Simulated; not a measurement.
Input file:

```yaml
crystal:
  periodic: [false, false, false]
  atoms:
    - {symbol: N, position_ang: [0.000616, -0.000126, -0.118555]}
    - {symbol: H, position_ang: [1.668712, 0.023030, 0.557818]}
    - {symbol: H, position_ang: [-0.858064, 1.436998, 0.543188]}
    - {symbol: H, position_ang: [-0.819204, -1.458272, 0.546476]}
basis:
  gaussian: {orbitals: 6-31G}
correlation: {method: sc_nevpt2, electrons: outside_noble_gas, active_space: {window: {electrons: 2, orbitals: 2}}}
```

```sh
$ dft run in.yaml --threads 1 --pin off --events-out ev --progress --plain --max-ram 2393MiB
```

Output:

```
228 factors; integrals over basis functions are off by at most 2.0e-4 eV
mean field evaluation 1: about -1515.0884 eV, gradient 1.8e1 eV
mean field evaluation 2: about -1515.0875 eV, gradient 1.8e1 eV
mean field evaluation 4: about -1516.0654 eV, gradient 1.1e0 eV
mean field evaluation 8: about -1516.0796 eV, gradient 1.2e-2 eV
mean field evaluation 16: about -1510.7214 eV, gradient 2.6e1 eV
mean field evaluation 32: about -1511.9151 eV, gradient 3.4e1 eV
mean field -1516.07959518 eV, -55.7148974873 hartree, gradient 1.8e-6 eV, S^2 0.000000; 3 other end points of the search recorded, 0 dependent functions left out; unrestricted orbitals would lower it
reference -1516.07959518 eV, -55.7148974873 hartree; 5, 5 occupied and 10, 10 virtual orbitals, 228 factors
state -1518.08766419 eV, -55.7886926623 hartree
state -1518.08766419 eV, -55.7886926623 hartree; corrected -1522.44076836 eV, -55.9486662900 hartree
Total energy: -1522.44076836 eV, -55.9486662900 hartree
```

For the same geometry and basis full CI lies 1411.3 meV lower.

Ran on 1 thread of Arm Neoverse V1, shared host: 0.15 s wall, 0.14 GiB peak host memory.
